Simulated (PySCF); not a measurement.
# C4H6F2: core binding energies at several levels of theory, part 2 of 3

PySCF 2.14.0. Atoms count from 0. Earlier steps stand in the parts before.

### Step 6. X-ray photoelectron lines: PBE, X2C

The job: settings as JSON, then the geometry in Å.

```
{"job": {"kind": "xps", "xc": "PBE"}, "charge": 0, "multiplicity": 1}
C     -1.394041    -0.421697     0.670204
C     -0.631254     0.797402     0.273670
C      0.583210     0.831151    -0.281734
C      1.404939    -0.381836    -0.582708
F      0.862149    -1.103612    -1.597856
F      2.645550    -0.007431    -0.965651
H     -0.801367    -1.343980     0.601482
H     -2.270594    -0.549915     0.013054
H     -1.782879    -0.326487     1.696405
H     -1.136687     1.755977     0.439205
H      1.043892     1.782753    -0.562245
H      1.507920    -1.061927     0.282711
```

Level: delta-SCF UKS PBE, pcX-2 on the ionised atom, pcseg-1 elsewhere, spin-free X2C.

The log of the run:

```text
ground state, core basis on atom 0 (C), 145 functions
  cycle   1  E = -355.38567573  |g| = 6.71e-01
  cycle   2  E = -355.23103997  |g| = 1.15e+00
  cycle   3  E = -355.47175143  |g| = 1.43e-01
  cycle   4  E = -355.47562208  |g| = 6.72e-02
  cycle   5  E = -355.47662617  |g| = 2.75e-02
  cycle   6  E = -355.47681777  |g| = 4.42e-03
  cycle   7  E = -355.47682160  |g| = 1.03e-03
  cycle   8  E = -355.47682269  |g| = 3.52e-04
  E(ground) = -355.47695387 Eh
hole in C 1s of atom 0
  cycle   1  E = -344.25716129  |g| = 1.52e+00
  cycle   2  E = -343.31875593  |g| = 2.00e+00
  cycle   3  E = -344.67932228  |g| = 4.95e-01
  cycle   4  E = -344.67666978  |g| = 4.81e-01
  cycle   5  E = -344.80365464  |g| = 5.53e-02
  cycle   6  E = -344.80470715  |g| = 2.79e-02
  cycle   7  E = -344.80498205  |g| = 6.47e-03
  cycle   8  E = -344.80499467  |g| = 2.76e-03
  cycle   9  E = -344.80499952  |g| = 5.38e-04
  cycle  10  E = -344.80499826  |g| = 3.31e-04
  E(ion) = -344.80513955 Eh   <S^2> = 0.7601   hole on atom = 1.000   binding energy = 290.395 eV
ground state, core basis on atom 1 (C), 145 functions
  cycle   1  E = -355.47896022  |g| = 7.32e-02
  cycle   2  E = -355.47871847  |g| = 3.49e-02
  cycle   3  E = -355.47810296  |g| = 5.91e-02
  cycle   4  E = -355.47901096  |g| = 8.60e-03
  cycle   5  E = -355.47903071  |g| = 6.84e-04
  cycle   6  E = -355.47902995  |g| = 2.52e-04
  E(ground) = -355.47919990 Eh
hole in C 1s of atom 1
  cycle   1  E = -344.24762765  |g| = 1.53e+00
  cycle   2  E = -342.70593116  |g| = 2.30e+00
  cycle   3  E = -344.70177953  |g| = 5.19e-01
  cycle   4  E = -344.76751265  |g| = 3.73e-01
  cycle   5  E = -344.80473970  |g| = 1.38e-01
  cycle   6  E = -344.81199548  |g| = 3.49e-02
  cycle   7  E = -344.81252215  |g| = 1.16e-02
  cycle   8  E = -344.81258498  |g| = 4.57e-03
  cycle   9  E = -344.81259789  |g| = 1.59e-03
  cycle  10  E = -344.81260063  |g| = 1.39e-03
  cycle  11  E = -344.81260121  |g| = 2.81e-04
  E(ion) = -344.81273639 Eh   <S^2> = 0.7755   hole on atom = 1.000   binding energy = 290.249 eV
ground state, core basis on atom 2 (C), 145 functions
  cycle   1  E = -355.47977655  |g| = 7.57e-02
  cycle   2  E = -355.47879138  |g| = 6.59e-02
  cycle   3  E = -355.47865306  |g| = 6.91e-02
  cycle   4  E = -355.47993736  |g| = 3.76e-03
  cycle   5  E = -355.47993958  |g| = 6.89e-04
  cycle   6  E = -355.47993992  |g| = 2.75e-04
  E(ground) = -355.48011293 Eh
hole in C 1s of atom 2
  cycle   1  E = -344.26200817  |g| = 1.53e+00
  cycle   2  E = -342.96365874  |g| = 2.23e+00
  cycle   3  E = -344.72785882  |g| = 4.81e-01
  cycle   4  E = -344.78473492  |g| = 3.39e-01
  cycle   5  E = -344.82492407  |g| = 8.17e-02
  cycle   6  E = -344.82748231  |g| = 2.31e-02
  cycle   7  E = -344.82773341  |g| = 4.48e-03
  cycle   8  E = -344.82774287  |g| = 2.53e-03
  cycle   9  E = -344.82774583  |g| = 1.00e-03
  cycle  10  E = -344.82774605  |g| = 4.12e-04
  E(ion) = -344.82785095 Eh   <S^2> = 0.7684   hole on atom = 1.000   binding energy = 289.863 eV
ground state, core basis on atom 3 (C), 145 functions
  cycle   1  E = -355.48569309  |g| = 7.92e-02
  cycle   2  E = -355.48529448  |g| = 5.94e-02
  cycle   3  E = -355.48561938  |g| = 4.19e-02
  cycle   4  E = -355.48590673  |g| = 6.59e-03
  cycle   5  E = -355.48591567  |g| = 1.04e-03
  cycle   6  E = -355.48591748  |g| = 5.94e-04
  cycle   7  E = -355.48591600  |g| = 8.02e-05
  E(ground) = -355.48552328 Eh
hole in C 1s of atom 3
  cycle   1  E = -344.12782103  |g| = 1.52e+00
  cycle   2  E = -338.60974117  |g| = 3.47e+00
  cycle   3  E = -344.25275794  |g| = 9.28e-01
  cycle   4  E = -344.49680155  |g| = 6.57e-01
  cycle   5  E = -344.65279526  |g| = 1.60e-01
  cycle   6  E = -344.65765565  |g| = 1.18e-01
  cycle   7  E = -344.66469768  |g| = 2.38e-02
  cycle   8  E = -344.66492907  |g| = 6.72e-03
  cycle   9  E = -344.66494836  |g| = 1.89e-03
  cycle  10  E = -344.66494970  |g| = 1.13e-03
  cycle  11  E = -344.66494921  |g| = 3.42e-04
  E(ion) = -344.66455819 Eh   <S^2> = 0.7622   hole on atom = 1.000   binding energy = 294.453 eV
ground state, core basis on atom 4 (F), 145 functions
  cycle   1  E = -355.52740125  |g| = 1.40e-01
  cycle   2  E = -355.52649437  |g| = 9.01e-02
  cycle   3  E = -355.52638624  |g| = 9.29e-02
  cycle   4  E = -355.52766760  |g| = 1.25e-02
  cycle   5  E = -355.52770824  |g| = 1.65e-03
  cycle   6  E = -355.52770926  |g| = 8.85e-04
  cycle   7  E = -355.52770814  |g| = 9.79e-05
  E(ground) = -355.52798757 Eh
hole in F 1s of atom 4
  cycle   1  E = -329.20535679  |g| = 2.61e+00
  cycle   2  E = -328.34986708  |g| = 2.61e+00
  cycle   3  E = -329.81360678  |g| = 7.90e-01
  cycle   4  E = -329.95481355  |g| = 5.70e-01
  cycle   5  E = -330.09519069  |g| = 1.76e-01
  cycle   6  E = -330.10799018  |g| = 7.57e-02
  cycle   7  E = -330.11075057  |g| = 2.21e-02
  cycle   8  E = -330.11093901  |g| = 4.39e-03
  cycle   9  E = -330.11094730  |g| = 1.53e-03
  cycle  10  E = -330.11094797  |g| = 3.22e-04
  E(ion) = -330.11117855 Eh   <S^2> = 0.7548   hole on atom = 1.000   binding energy = 691.627 eV
```

Wall time 18 s (1 thread of Arm Neoverse V2, shared host); peak memory 0.52 GiB.

Binding energies by hole, beside the orbital energy of the ground state; the difference holds orbital relaxation and, for a density functional, its self-interaction error:

```csv
hole,stands for,environment,ΔSCF (eV),−ε (eV),⟨S²⟩
C1s on C0,C0,allylic methyl carbon,290.39,269.4,0.760
C1s on C1,C1,alkene CH,290.25,269.7,0.776
C1s on C2,C2,alkene CH,289.86,269.4,0.768
C1s on C3,C3,allylic sp3 CH bonded to 2 F,294.45,273.2,0.762
F1s on F4,"F4, F5",fluorine of a CF2 group,691.63,660.6,0.755
```

Each hole run stands for the others of its class of like atoms.

### Step 7. Core-electron binding energies: HF, X2C

The job, as its differences from that of step 6:

```diff
@@ -1,2 +1,2 @@
-{"job": {"kind": "xps", "xc": "PBE"}, "charge": 0, "multiplicity": 1}
+{"job": {"kind": "xps", "xc": "HF"}, "charge": 0, "multiplicity": 1}
 C     -1.394041    -0.421697     0.670204
```

With the program's defaults for keys left out, this is: delta-SCF UKS HF, pcX-2 on the ionised atom, pcseg-1 elsewhere, spin-free X2C.

The log of the run:

```text
ground state, core basis on atom 0 (C), 145 functions
  cycle   1  E = -353.83358436  |g| = 7.35e-01
  cycle   2  E = -353.93530237  |g| = 4.08e-01
  cycle   3  E = -353.96439063  |g| = 6.92e-02
  cycle   4  E = -353.96588457  |g| = 1.90e-02
  cycle   5  E = -353.96599212  |g| = 3.97e-03
  cycle   6  E = -353.96599878  |g| = 1.49e-03
  cycle   7  E = -353.96599973  |g| = 4.81e-04
  E(ground) = -353.96599973 Eh
hole in C 1s of atom 0
  cycle   1  E = -342.71773549  |g| = 1.49e+00
  cycle   2  E = -343.08164286  |g| = 7.34e-01
  cycle   3  E = -343.25779495  |g| = 1.04e-01
  cycle   4  E = -343.26247140  |g| = 2.77e-02
  cycle   5  E = -343.26303597  |g| = 1.57e-02
  cycle   6  E = -343.26349283  |g| = 8.62e-03
  cycle   7  E = -343.26367427  |g| = 3.52e-03
  cycle   8  E = -343.26370350  |g| = 2.14e-03
  cycle   9  E = -343.26371863  |g| = 1.85e-03
  cycle  10  E = -343.26373042  |g| = 1.82e-03
  cycle  11  E = -343.26374166  |g| = 1.82e-03
  cycle  12  E = -343.26373747  |g| = 1.81e-03
  cycle  13  E = -343.26358266  |g| = 1.76e-03
  cycle  14  E = -343.26329367  |g| = 2.38e-03
  cycle  15  E = -343.26322587  |g| = 4.51e-03
  cycle  16  E = -343.26361094  |g| = 3.95e-03
  cycle  17  E = -343.26414098  |g| = 7.66e-03
  cycle  18  E = -343.26413080  |g| = 4.21e-03
  cycle  19  E = -343.26420066  |g| = 1.08e-03
  cycle  20  E = -343.26419544  |g| = 1.29e-03
  cycle  21  E = -343.26420034  |g| = 8.29e-04
  cycle  22  E = -343.26420241  |g| = 3.65e-04
  E(ion) = -343.26420241 Eh   <S^2> = 0.8732   hole on atom = 1.000   binding energy = 291.211 eV
ground state, core basis on atom 1 (C), 145 functions
  cycle   1  E = -353.96993602  |g| = 2.77e-02
  cycle   2  E = -353.97003040  |g| = 4.20e-03
  cycle   3  E = -353.97003630  |g| = 1.87e-03
  cycle   4  E = -353.97003725  |g| = 4.05e-04
  E(ground) = -353.97003725 Eh
hole in C 1s of atom 1
  cycle   1  E = -342.70373686  |g| = 1.49e+00
  cycle   2  E = -343.00182434  |g| = 8.96e-01
  cycle   3  E = -343.26533646  |g| = 1.36e-01
  cycle   4  E = -343.27467418  |g| = 4.15e-02
  cycle   5  E = -343.27618796  |g| = 2.45e-02
  cycle   6  E = -343.27783629  |g| = 1.91e-02
  cycle   7  E = -343.27923981  |g| = 1.65e-02
  cycle   8  E = -343.28090096  |g| = 1.39e-02
  cycle   9  E = -343.28295586  |g| = 6.04e-03
  cycle  10  E = -343.28315208  |g| = 1.94e-03
  cycle  11  E = -343.28316373  |g| = 6.91e-04
  cycle  12  E = -343.28316461  |g| = 3.05e-04
  E(ion) = -343.28316461 Eh   <S^2> = 1.0570   hole on atom = 1.000   binding energy = 290.805 eV
ground state, core basis on atom 2 (C), 145 functions
  cycle   1  E = -353.97097808  |g| = 2.92e-02
  cycle   2  E = -353.97108536  |g| = 7.32e-03
  cycle   3  E = -353.97109618  |g| = 3.90e-03
  cycle   4  E = -353.97109978  |g| = 3.48e-04
  E(ground) = -353.97109978 Eh
hole in C 1s of atom 2
  cycle   1  E = -342.72229747  |g| = 1.50e+00
  cycle   2  E = -343.04322094  |g| = 8.61e-01
  cycle   3  E = -343.28483099  |g| = 1.26e-01
  cycle   4  E = -343.29249328  |g| = 3.85e-02
  cycle   5  E = -343.29362686  |g| = 2.09e-02
  cycle   6  E = -343.29463379  |g| = 1.33e-02
  cycle   7  E = -343.29519098  |g| = 9.32e-03
  cycle   8  E = -343.29560345  |g| = 6.52e-03
  cycle   9  E = -343.29587279  |g| = 2.67e-03
  cycle  10  E = -343.29592086  |g| = 1.03e-03
  cycle  11  E = -343.29592461  |g| = 4.24e-04
  E(ion) = -343.29592461 Eh   <S^2> = 0.8603   hole on atom = 1.000   binding energy = 290.486 eV
ground state, core basis on atom 3 (C), 145 functions
  cycle   1  E = -353.97688573  |g| = 3.78e-02
  cycle   2  E = -353.97707594  |g| = 8.72e-03
  cycle   3  E = -353.97709029  |g| = 3.83e-03
  cycle   4  E = -353.97709331  |g| = 7.69e-04
  cycle   5  E = -353.97709354  |g| = 2.90e-04
  E(ground) = -353.97709354 Eh
hole in C 1s of atom 3
  cycle   1  E = -342.56390563  |g| = 1.48e+00
  cycle   2  E = -342.86151915  |g| = 8.62e-01
  cycle   3  E = -343.08383481  |g| = 1.80e-01
  cycle   4  E = -343.09554773  |g| = 4.78e-02
  cycle   5  E = -343.09681860  |g| = 2.08e-02
  cycle   6  E = -343.09755754  |g| = 1.35e-02
  cycle   7  E = -343.09806950  |g| = 7.50e-03
  cycle   8  E = -343.09825007  |g| = 3.70e-03
  cycle   9  E = -343.09830039  |g| = 2.32e-03
  cycle  10  E = -343.09832076  |g| = 1.93e-03
  cycle  11  E = -343.09833936  |g| = 1.71e-03
  cycle  12  E = -343.09836161  |g| = 1.53e-03
  cycle  13  E = -343.09839664  |g| = 1.22e-03
  cycle  14  E = -343.09843583  |g| = 6.91e-04
  cycle  15  E = -343.09844295  |g| = 2.75e-04
  E(ion) = -343.09844295 Eh   <S^2> = 0.8258   hole on atom = 1.000   binding energy = 296.023 eV
ground state, core basis on atom 4 (F), 145 functions
  cycle   1  E = -354.02111068  |g| = 3.97e-02
  cycle   2  E = -354.02120823  |g| = 9.45e-03
  cycle   3  E = -354.02121978  |g| = 5.04e-03
  cycle   4  E = -354.02122356  |g| = 6.58e-04
  cycle   5  E = -354.02122379  |g| = 1.79e-04
  E(ground) = -354.02122379 Eh
hole in F 1s of atom 4
  cycle   1  E = -327.69588416  |g| = 2.56e+00
  cycle   2  E = -328.35807051  |g| = 1.17e+00
  cycle   3  E = -328.58491741  |g| = 8.98e-02
  cycle   4  E = -328.58718316  |g| = 2.56e-02
  cycle   5  E = -328.58749918  |g| = 1.27e-02
  cycle   6  E = -328.58762094  |g| = 3.79e-03
  cycle   7  E = -328.58763579  |g| = 1.32e-03
  cycle   8  E = -328.58763889  |g| = 8.39e-04
  cycle   9  E = -328.58764136  |g| = 6.92e-04
  cycle  10  E = -328.58764344  |g| = 6.36e-04
  cycle  11  E = -328.58764707  |g| = 5.56e-04
  cycle  12  E = -328.58765391  |g| = 3.61e-04
  E(ion) = -328.58765391 Eh   <S^2> = 0.7632   hole on atom = 1.000   binding energy = 692.083 eV
```

It took 18 s on 1 thread of Arm Neoverse V2, shared host; peak memory 0.55 GiB.

Binding energies by hole, beside the orbital energy of the ground state; the difference holds orbital relaxation and, for a density functional, its self-interaction error:

```csv
hole,stands for,environment,ΔSCF (eV),−ε (eV),⟨S²⟩
C1s on C0,C0,allylic methyl carbon,291.21 (doubtful),306.1,0.873
C1s on C1,C1,alkene CH,290.80 (doubtful),306.6,1.057
C1s on C2,C2,alkene CH,290.49 (doubtful),306.1,0.860
C1s on C3,C3,allylic sp3 CH bonded to 2 F,296.02,310.6,0.826
F1s on F4,"F4, F5",fluorine of a CF2 group,692.08,716.3,0.763
```

Each hole run stands for the others of its class of like atoms.

Doubtful: the ion did not converge, its hole moved, or its ⟨S²⟩ is well above 0.75.

### Step 8. X-ray photoelectron lines: SCAN, X2C

The job, as its differences from that of step 7:

```diff
@@ -1,2 +1,2 @@
-{"job": {"kind": "xps", "xc": "HF"}, "charge": 0, "multiplicity": 1}
+{"job": {"kind": "xps", "basis": "pcX-1"}, "charge": 0, "multiplicity": 1}
 C     -1.394041    -0.421697     0.670204
```

Method: delta-SCF UKS SCAN, pcX-1 on the ionised atom, pcseg-1 elsewhere, spin-free X2C.

The log of the run:

```text
ground state, core basis on atom 0 (C), 124 functions
  cycle   1  E = -355.64536316  |g| = 6.66e-01
  cycle   2  E = -355.54313519  |g| = 1.03e+00
  cycle   3  E = -355.72647568  |g| = 1.21e-01
  cycle   4  E = -355.72942701  |g| = 4.85e-02
  cycle   5  E = -355.72991530  |g| = 2.19e-02
  cycle   6  E = -355.73003934  |g| = 4.58e-03
  cycle   7  E = -355.73004343  |g| = 8.91e-04
  cycle   8  E = -355.73004507  |g| = 5.48e-04
  cycle   9  E = -355.73004365  |g| = 1.75e-04
  E(ground) = -355.73071818 Eh
hole in C 1s of atom 0
  cycle   1  E = -344.47475989  |g| = 1.50e+00
  cycle   2  E = -343.90591060  |g| = 1.72e+00
  cycle   3  E = -344.93735170  |g| = 4.28e-01
  cycle   4  E = -344.95650233  |g| = 3.52e-01
  cycle   5  E = -345.02502817  |g| = 4.64e-02
  cycle   6  E = -345.02589155  |g| = 2.16e-02
  cycle   7  E = -345.02607927  |g| = 6.31e-03
  cycle   8  E = -345.02609775  |g| = 3.79e-03
  cycle   9  E = -345.02610905  |g| = 1.46e-03
  cycle  10  E = -345.02611284  |g| = 1.12e-03
  cycle  11  E = -345.02611907  |g| = 1.01e-03
  cycle  12  E = -345.02612268  |g| = 8.51e-04
  cycle  13  E = -345.02612855  |g| = 6.56e-04
  cycle  14  E = -345.02613522  |g| = 3.58e-04
  E(ion) = -345.02637285 Eh   <S^2> = 0.7703   hole on atom = 1.000   binding energy = 291.280 eV
ground state, core basis on atom 1 (C), 124 functions
  cycle   1  E = -355.73069900  |g| = 4.63e-02
  cycle   2  E = -355.73008187  |g| = 6.69e-02
  cycle   3  E = -355.73112408  |g| = 1.50e-02
  cycle   4  E = -355.73117863  |g| = 5.06e-03
  cycle   5  E = -355.73118539  |g| = 6.77e-04
  cycle   6  E = -355.73118692  |g| = 2.45e-04
  E(ground) = -355.73198831 Eh
hole in C 1s of atom 1
  cycle   1  E = -344.46144000  |g| = 1.51e+00
  cycle   2  E = -343.58850053  |g| = 1.92e+00
  cycle   3  E = -344.92795614  |g| = 4.80e-01
  cycle   4  E = -345.00063167  |g| = 2.59e-01
  cycle   5  E = -345.02997463  |g| = 7.14e-02
  cycle   6  E = -345.03249251  |g| = 2.82e-02
  cycle   7  E = -345.03286409  |g| = 1.03e-02
  cycle   8  E = -345.03299809  |g| = 6.74e-03
  cycle   9  E = -345.03309919  |g| = 4.44e-03
  cycle  10  E = -345.03316192  |g| = 2.91e-03
  cycle  11  E = -345.03318893  |g| = 1.90e-03
  cycle  12  E = -345.03319266  |g| = 1.01e-03
  cycle  13  E = -345.03319425  |g| = 3.13e-04
  E(ion) = -345.03392354 Eh   <S^2> = 0.8271   hole on atom = 1.000   binding energy = 291.109 eV
ground state, core basis on atom 2 (C), 124 functions
  cycle   1  E = -355.73051395  |g| = 5.71e-02
  cycle   2  E = -355.72753844  |g| = 1.19e-01
  cycle   3  E = -355.73127917  |g| = 7.79e-03
  cycle   4  E = -355.73129284  |g| = 4.03e-03
  cycle   5  E = -355.73129601  |g| = 1.13e-03
  cycle   6  E = -355.73129725  |g| = 3.82e-04
  E(ground) = -355.73247535 Eh
hole in C 1s of atom 2
  cycle   1  E = -344.47702098  |g| = 1.51e+00
  cycle   2  E = -343.60747749  |g| = 1.93e+00
  cycle   3  E = -344.95294913  |g| = 4.67e-01
  cycle   4  E = -345.02025361  |g| = 2.64e-01
  cycle   5  E = -345.04522258  |g| = 7.00e-02
  cycle   6  E = -345.04707840  |g| = 1.99e-02
  cycle   7  E = -345.04728513  |g| = 5.79e-03
  cycle   8  E = -345.04731904  |g| = 4.05e-03
  cycle   9  E = -345.04733477  |g| = 2.18e-03
  cycle  10  E = -345.04733952  |g| = 1.04e-03
  cycle  11  E = -345.04734050  |g| = 5.96e-04
  cycle  12  E = -345.04734031  |g| = 2.02e-04
  E(ion) = -345.04874891 Eh   <S^2> = 0.7845   hole on atom = 1.000   binding energy = 290.719 eV
ground state, core basis on atom 3 (C), 124 functions
  cycle   1  E = -355.72868729  |g| = 4.45e-02
  cycle   2  E = -355.72796734  |g| = 6.91e-02
  cycle   3  E = -355.72905903  |g| = 1.30e-02
  cycle   4  E = -355.72909698  |g| = 5.76e-03
  cycle   5  E = -355.72910478  |g| = 1.87e-03
  cycle   6  E = -355.72910646  |g| = 2.31e-04
  E(ground) = -355.72875701 Eh
hole in C 1s of atom 3
  cycle   1  E = -344.32674889  |g| = 1.50e+00
  cycle   2  E = -341.07389044  |g| = 2.84e+00
  cycle   3  E = -344.64030513  |g| = 6.63e-01
  cycle   4  E = -344.75766770  |g| = 5.02e-01
  cycle   5  E = -344.85832039  |g| = 1.21e-01
  cycle   6  E = -344.86257575  |g| = 7.28e-02
  cycle   7  E = -344.86515745  |g| = 1.51e-02
  cycle   8  E = -344.86524107  |g| = 7.18e-03
  cycle   9  E = -344.86527427  |g| = 1.90e-03
  cycle  10  E = -344.86527833  |g| = 1.26e-03
  cycle  11  E = -344.86527914  |g| = 9.34e-04
  cycle  12  E = -344.86528101  |g| = 4.27e-04
  E(ion) = -344.86707323 Eh   <S^2> = 0.7724   hole on atom = 1.000   binding energy = 295.561 eV
ground state, core basis on atom 4 (F), 124 functions
  cycle   1  E = -355.72692184  |g| = 4.55e-02
  cycle   2  E = -355.72670458  |g| = 4.80e-02
  cycle   3  E = -355.72716073  |g| = 1.56e-02
  cycle   4  E = -355.72719215  |g| = 7.62e-03
  cycle   5  E = -355.72720597  |g| = 2.21e-03
  cycle   6  E = -355.72720804  |g| = 2.72e-04
  E(ground) = -355.72988431 Eh
hole in F 1s of atom 4
  cycle   1  E = -329.38159748  |g| = 2.57e+00
  cycle   2  E = -328.92933732  |g| = 2.28e+00
  cycle   3  E = -330.05305183  |g| = 6.56e-01
  cycle   4  E = -330.16248968  |g| = 4.38e-01
  cycle   5  E = -330.24862706  |g| = 1.14e-01
  cycle   6  E = -330.25432774  |g| = 4.92e-02
  cycle   7  E = -330.25552790  |g| = 1.12e-02
  cycle   8  E = -330.25556008  |g| = 6.01e-03
  cycle   9  E = -330.25557666  |g| = 1.31e-03
  cycle  10  E = -330.25557789  |g| = 4.68e-04
  E(ion) = -330.26434811 Eh   <S^2> = 0.7572   hole on atom = 1.000   binding energy = 692.953 eV
```

It took 22 s on 1 thread of Arm Neoverse V2, shared host; peak memory 0.47 GiB.

The holes in one table. −ε is the ground-state orbital energy:

```csv
hole,stands for,environment,ΔSCF (eV),−ε (eV),⟨S²⟩
C1s on C0,C0,allylic methyl carbon,291.28,273.9,0.770
C1s on C1,C1,alkene CH,291.11,274.3,0.827
C1s on C2,C2,alkene CH,290.72,273.9,0.784
C1s on C3,C3,allylic sp3 CH bonded to 2 F,295.56,277.9,0.772
F1s on F4,"F4, F5",fluorine of a CF2 group,692.95,666.4,0.757
```

Each hole run stands for the others of its class of like atoms.

(Part 2 of 3 ends here.)
